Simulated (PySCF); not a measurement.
Species: C4H5O2 (doublet state).
Cartesian coordinates in Å at the GFN2-xTB level; atoms count from 1:
```
atom  x, y, z in Å
C1    -2.1722   -0.4339    0.1472
C2    -0.8406   -0.6018   -0.0742
C3     0.1100    0.3976    0.1032
C4     1.5119    0.1518   -0.1501
O5     1.9954   -0.8972   -0.5224
O6     2.2728    1.2465    0.0742
H7    -2.8732   -1.2349   -0.0040
H8    -2.5672    0.5105    0.4819
H9    -0.4676   -1.5611   -0.4100
H10   -0.1660    1.3861    0.4345
H11    3.2020    1.0391   -0.1063
```

The hyperfine couplings belong to this conformer and change with its torsions.

Identity: `[CH2]/C=C/C(=O)O` [radical].

Computed with PySCF, UKS B3LYP, pcH-1 on C H O, non-relativistic, mean-field spin-orbit, GIAO. Geometry: GFN2-xTB, one conformer, isolated molecule. Couplings are sensitive to structure, and on GFN2-xTB geometries they can be far from those on DFT ones. The SCF solution wasn't tested for stability. ⟨S²⟩ is 0.775 where a pure state has 0.75.

Principal values of hyperfine tensors in MHz (contact and dipolar terms together), for some of the nuclei:

```
atom  isotope      A1      A2      A3
  C3      13C    1.42    2.90  146.90
  C1      13C    2.11    3.59  137.89
 H10       1H  -58.45  -40.33  -15.54
  H7       1H  -59.51  -38.30  -14.52
  H8       1H  -54.33  -37.49  -14.56
  C4      13C  -32.65  -28.86  -25.20
  H9       1H    6.16    9.35   18.05
  O5      17O  -47.32   10.84   10.93
```

Q: Give the isotropic coupling of each nucleus in MHz and in mT (g = 2.0032), and the anisotropic part.

A: a_iso is a third of the trace, T = A − a_iso, and a(mT) = a(MHz)/(g × 13.996).

```tsv
atom	a_iso (MHz)	a_iso (mT)	T1	T2	T3
C3	50.41	1.798	-48.98	-47.51	96.49
C1	47.86	1.707	-45.75	-44.27	90.02
H10	-38.11	-1.359	-20.34	-2.22	22.57
H7	-37.44	-1.335	-22.07	-0.86	22.93
H8	-35.46	-1.265	-18.87	-2.03	20.90
C4	-28.90	-1.031	-3.75	0.04	3.70
H9	11.19	0.399	-5.03	-1.84	6.87
O5	-8.52	-0.304	-38.80	19.36	19.44
```

Q: What spin density at the nucleus of H8 lies behind its contact coupling (g_N = 5.58569)?

A: a_FC = 800.24 MHz bohr³ × g_N × ρ(0)/(2S). With a_FC = -35.46 MHz and 2S = 1, ρ(0) = -0.007933 bohr⁻³. In magnitude that is 2.5 % of the 1/π = 0.318 of a free hydrogen atom.

Q: C2 (13C, g_N = 1.40482) isn't in the table. Its spin density at the nucleus is -0.0387 bohr⁻³. What is its contact coupling?

A: By the same relation, a_FC = -43.5 MHz. Its full tensor has the principal values -69.85, -33.15, -27.54 MHz.

Q: Name the largest traceless tensor T of the table and describe it.

A: C3: -49.0, -47.5, 96.5 MHz, axial, in the ratio −1:−1:+2, the form that spin in one p orbital centred on that nucleus gives.

Q: What first-order splitting does C1 cause when the field lies along A1, A2 or A3 of its tensor (g taken as isotropic, no quadrupole term)?

A: 2 lines (I = 1/2), spaced by |A_i|/(g × 13.996): 0.08, 0.13, 4.92 mT along the axes of A1, A2 and A3.

Timing: the PySCF run behind this (11 atoms in its input) took 24 s (wall time) on one thread of Intel Xeon at 2.6 GHz, with a peak memory of 0.68 GiB. The host was shared with other jobs, which can slow a run.
